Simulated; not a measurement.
Stretching the Al1–Cl2 bond in AlCl (multiplicity 1 held). Energies count from the point at 2.160 Å.


| level | energy at R = 8.641 Å (kJ/mol) | minus FCI/6-31G | cost |
|---|---|---|---|
| R-HF/6-31G | 472.2 | 84.9 | - |
| U-HF/6-31G | 317.6 | -69.7 | - |
| R-MP2/6-31G | 477.4 | 90.1 | - |
| U-MP2/6-31G | 384.3 | -3.0 | - |
| R-SCS-MP2/6-31G | 471.7 | 84.4 | - |
| U-SCS-MP2/6-31G | 380.7 | -6.6 | - |
| FCI/6-31G | 387.3 | 0.0 | ×1 |

 Full CI is exact for the correlated electrons in its own basis alone.

The rows run from 317.6 (U-HF/6-31G) to 477.4 kJ/mol (R-MP2/6-31G).

Restricted levels (R-, RO-) in cc, def2 and unpolarised 6-31G sets keep to the state of the molecule at rest. Unrestricted levels (U-) break spin symmetry where that is lower. Full CI gives the lowest state of the spin. Levels need not reach the same state.

Frozen-core correlation.

Doubts at one or more of the structures used: a restricted determinant that unrestricted orbitals would lower (R-HF/6-31G, R-MP2/6-31G, R-SCS-MP2/6-31G); a spin-contaminated determinant (U-HF/6-31G, U-MP2/6-31G, U-SCS-MP2/6-31G).

Programs: an electronic-structure code (Gaussian basis) for Hartree–Fock, density functionals and correlated methods.

Costs are rough ratios of core time to FCI/6-31G (about 110 s over the structures, on one shared machine); a dash marks a level with no comparable run of its own.

The program is an electronic-structure code.
